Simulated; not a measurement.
Structure relaxation of Hf3Ga

These are results of DFT PBE, scalar-relativistic, plane waves, PAW, not measurements. Cutoff 420 eV, Γ-centred k mesh, Gaussian smearing, no spin polarisation in the final step.

Hf3Ga was placed on the Li3N structure type (P6/mmm, No. 191), with Ga in place of N, Hf in place of Li, at a guessed volume.

```
Hf Ga
1.0
     4.49773    0.00000    0.00000
    -2.24886    3.89515    0.00000
     0.00000    0.00000    4.74689
Hf Ga
3 1
Cartesian
  0.0000 0.0000 2.3734
  0.0000 2.5968 0.0000
  2.2489 1.2984 0.0000
  0.0000 0.0000 0.0000
```

Steps on the 6×6×4 mesh (4 atoms). 5 of 5 steps are shown, and the free energy counts from the last. Trial steps that were taken back and renewals of the plane-wave basis can be among the rows.

```csv
step,ΔF (meV/atom),V (Å³/atom),P (GPa)
1,279.6,20.79,23.48
2,21.5,23.92,4.97
3,2.9,24.93,1.11
4,1.8,25.27,-0.03
5,0.0,25.27,0.04
```

A final relaxation ran on a 12×12×10 mesh. The relaxed crystal, P6/mmm (No. 191):

```
Hf Ga
1.0
     4.79635    0.00000    0.00000
    -2.39817    4.15376    0.00000
     0.00000    0.00000    5.06887
Hf Ga
3 1
Direct
  0.00000 0.00000 0.50000
  0.33333 0.66667 0.00000
  0.66667 0.33333 0.00000
  0.00000 0.00000 0.00000
```

```json
{
  "Volume per atom": "25.25 Å³",
  "Density": "9.95 g/cm³",
  "Energy over the elements": "0.74 eV/atom",
  "Gap on the 12×12×10 mesh": "0 eV (a metal)"
}
```

The zero of energy is the elements' standard structures at the same level; no fitted shifts are applied.

The final run used a 12×12×10 mesh on its 4-atom cell and 0.10 eV smearing. For metals, differences of a few meV/atom aren't resolved. Spin–orbit coupling is left out.

A structure relaxed within its symmetry needn't be a true minimum.

Cost: 3 runs of about 4.2 core-minutes in all, on Arm Neoverse V1 (shared hosts).